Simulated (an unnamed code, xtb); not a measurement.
Stretching the C1–C2 bond in C3H8 (SMILES CCC) (multiplicity 1 held, fragments rigid). Energies count from the point at 1.526 Å.
Geometry at that point (charge 0, multiplicity 1):
```
atom    x (Å)    y (Å)    z (Å)
----  -------  -------  -------
C      1.1922   0.5035  -0.0893
C      0.1125  -0.5740  -0.0332
C     -1.2918   0.0046   0.1186
H      2.1880   0.0694  -0.1978
H      1.0287   1.1785  -0.9332
H      1.1895   1.1087   0.8208
H      0.3186  -1.2529   0.7998
H      0.1590  -1.1836  -0.9405
H     -2.0484  -0.7814   0.1567
H     -1.3760   0.5935   1.0355
H     -1.5368   0.6632  -0.7185
```

R- and RO- levels are restricted; in cc, def2 and unpolarised 6-31G sets they are followed outwards from rest. Unrestricted levels (U-) break spin symmetry where that is lower. Curves can end on different states.

Cores are frozen in the correlated methods.

The values were computed with the unnamed code with Gaussian orbitals; xtb for the GFN methods.  The GFN methods have no spin term and hold the electronic entropy of 300 K.

**Question.** One of these levels gives 81.90 kcal/mol for the energy at R = 4.885 Å. Which one is it?
A. U-SCS-MP2/cc-pVDZ
B. GFN2-xTB
C. U-HF/cc-pVDZ
D. R-HF/cc-pVDZ

**Answer.** C, U-HF/cc-pVDZ. The others give 141.20 (GFN2-xTB), 210.01 (R-HF/cc-pVDZ), 111.41 (U-SCS-MP2/cc-pVDZ)

Doubts at one or more of the structures used: a restricted determinant that unrestricted orbitals would lower (R-HF/cc-pVDZ); a spin-contaminated determinant (U-HF/cc-pVDZ, U-SCS-MP2/cc-pVDZ).
